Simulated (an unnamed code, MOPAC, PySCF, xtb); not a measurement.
Complex: H2O (SMILES O) (first 3 atoms) with CH4O (SMILES CO); geometry from B3LYP-D3(BJ)/def2-TZVP, rigid monomers moved along the line of their centres of mass till O1···H9 is 3.44 Å.
(charge 0, multiplicity 1):
```xyz
9

O      0.145    -0.008    -0.153
H     -0.323    -0.706    -0.624
H     -0.146     0.819    -0.552
C      0.633    -0.324     4.974
O     -0.533    -0.136     4.196
H      1.135    -1.274     4.750
H      0.329    -0.340     6.021
H      1.359     0.488     4.841
H     -0.280    -0.121     3.260
```

```json
[
 {"level": "GFN-FF", "interaction energy (kcal/mol)": "-1.26", "minus MP2/CBS(aug-cc-pVDZ, aug-cc-pVTZ) + ΔCCSD(T)/aug-cc-pVDZ": "0.13", "cost": "-"},
 {"level": "PM3", "interaction energy (kcal/mol)": "-0.69", "minus MP2/CBS(aug-cc-pVDZ, aug-cc-pVTZ) + ΔCCSD(T)/aug-cc-pVDZ": "0.70", "cost": "-"},
 {"level": "GFN2-xTB", "interaction energy (kcal/mol)": "-1.44", "minus MP2/CBS(aug-cc-pVDZ, aug-cc-pVTZ) + ΔCCSD(T)/aug-cc-pVDZ": "-0.05", "cost": "-"},
 {"level": "HF/STO-3G (no counterpoise)", "interaction energy (kcal/mol)": "-0.83", "minus MP2/CBS(aug-cc-pVDZ, aug-cc-pVTZ) + ΔCCSD(T)/aug-cc-pVDZ": "0.57", "cost": "-"},
 {"level": "HF/6-31G*", "interaction energy (kcal/mol)": "-1.56", "minus MP2/CBS(aug-cc-pVDZ, aug-cc-pVTZ) + ΔCCSD(T)/aug-cc-pVDZ": "-0.17", "cost": "-"},
 {"level": "HF/aug-cc-pVDZ", "interaction energy (kcal/mol)": "-1.36", "minus MP2/CBS(aug-cc-pVDZ, aug-cc-pVTZ) + ΔCCSD(T)/aug-cc-pVDZ": "0.03", "cost": "-"},
 {"level": "PBE-D3(BJ)/def2-TZVPPD", "interaction energy (kcal/mol)": "-1.46", "minus MP2/CBS(aug-cc-pVDZ, aug-cc-pVTZ) + ΔCCSD(T)/aug-cc-pVDZ": "-0.07", "cost": "×1"},
 {"level": "r2SCAN-D3(BJ)/def2-TZVPPD", "interaction energy (kcal/mol)": "-1.40", "minus MP2/CBS(aug-cc-pVDZ, aug-cc-pVTZ) + ΔCCSD(T)/aug-cc-pVDZ": "-0.01", "cost": "×1"},
 {"level": "r2SCAN-D4/def2-TZVPPD", "interaction energy (kcal/mol)": "-1.39", "minus MP2/CBS(aug-cc-pVDZ, aug-cc-pVTZ) + ΔCCSD(T)/aug-cc-pVDZ": "0.00", "cost": "×1"},
 {"level": "B3LYP/3-21G (no counterpoise)", "interaction energy (kcal/mol)": "-1.73", "minus MP2/CBS(aug-cc-pVDZ, aug-cc-pVTZ) + ΔCCSD(T)/aug-cc-pVDZ": "-0.34", "cost": "-"},
 {"level": "B3LYP/6-31G*", "interaction energy (kcal/mol)": "-1.44", "minus MP2/CBS(aug-cc-pVDZ, aug-cc-pVTZ) + ΔCCSD(T)/aug-cc-pVDZ": "-0.05", "cost": "-"},
 {"level": "B3LYP/def2-TZVPPD", "interaction energy (kcal/mol)": "-1.21", "minus MP2/CBS(aug-cc-pVDZ, aug-cc-pVTZ) + ΔCCSD(T)/aug-cc-pVDZ": "0.18", "cost": "×1"},
 {"level": "B3LYP-D3(BJ)/def2-TZVPPD", "interaction energy (kcal/mol)": "-1.37", "minus MP2/CBS(aug-cc-pVDZ, aug-cc-pVTZ) + ΔCCSD(T)/aug-cc-pVDZ": "0.02", "cost": "×1"},
 {"level": "B3LYP-D4/def2-TZVPPD", "interaction energy (kcal/mol)": "-1.34", "minus MP2/CBS(aug-cc-pVDZ, aug-cc-pVTZ) + ΔCCSD(T)/aug-cc-pVDZ": "0.05", "cost": "×1"},
 {"level": "PBE0-D4/def2-TZVPPD", "interaction energy (kcal/mol)": "-1.45", "minus MP2/CBS(aug-cc-pVDZ, aug-cc-pVTZ) + ΔCCSD(T)/aug-cc-pVDZ": "-0.06", "cost": "×1"},
 {"level": "MP2/6-31G*", "interaction energy (kcal/mol)": "-1.59", "minus MP2/CBS(aug-cc-pVDZ, aug-cc-pVTZ) + ΔCCSD(T)/aug-cc-pVDZ": "-0.20", "cost": "-"},
 {"level": "MP2/6-31G* (no counterpoise)", "interaction energy (kcal/mol)": "-1.90", "minus MP2/CBS(aug-cc-pVDZ, aug-cc-pVTZ) + ΔCCSD(T)/aug-cc-pVDZ": "-0.51", "cost": "-"},
 {"level": "SCS-MP2/aug-cc-pVDZ", "interaction energy (kcal/mol)": "-1.34", "minus MP2/CBS(aug-cc-pVDZ, aug-cc-pVTZ) + ΔCCSD(T)/aug-cc-pVDZ": "0.05", "cost": "-"},
 {"level": "CCSD/aug-cc-pVDZ", "interaction energy (kcal/mol)": "-1.37", "minus MP2/CBS(aug-cc-pVDZ, aug-cc-pVTZ) + ΔCCSD(T)/aug-cc-pVDZ": "0.02", "cost": "-"},
 {"level": "MP2/CBS(aug-cc-pVDZ, aug-cc-pVTZ) + ΔCCSD(T)/aug-cc-pVDZ", "interaction energy (kcal/mol)": "-1.39", "minus MP2/CBS(aug-cc-pVDZ, aug-cc-pVTZ) + ΔCCSD(T)/aug-cc-pVDZ": "0.00", "cost": "×8"}
]
```

 The comparison column counts from a level with limits of its own.

The rows run from -1.90 (MP2/6-31G* (no counterpoise)) to -0.69 kcal/mol (PM3). The dispersion term adds -0.16 in B3LYP-D3(BJ), -0.13 in B3LYP-D4.

Monomers are frozen at their geometry in the pair; levels with a basis set take the counterpoise correction. Rows marked so take none.

Cores are frozen in the correlated methods. CBS: X⁻³ extrapolation of the correlation energy, Hartree–Fock from the larger set. Rows in 3-21G, 6-31G*, STO-3G carry no dispersion term and start afresh at each structure (6-31G* with six Cartesian d functions). MP2/6-31G* freezes PySCF's default core. The state reached by PM3 isn't checked.

The values were computed with the unnamed code (Gaussian basis) for Hartree–Fock, density functionals and correlated methods; MOPAC for PM3 (differences of heats of formation); PySCF for 3-21G rows, 6-31G* rows, STO-3G rows, the dispersion terms; xtb for the GFN methods. Each number belongs to the level named beside it.

Costs are rough ratios of core time to PBE/def2-TZVPPD (about 8 s over the structures, on one shared machine); a dash marks a level with no comparable run of its own.

The unnamed code is a program for electronic structure.
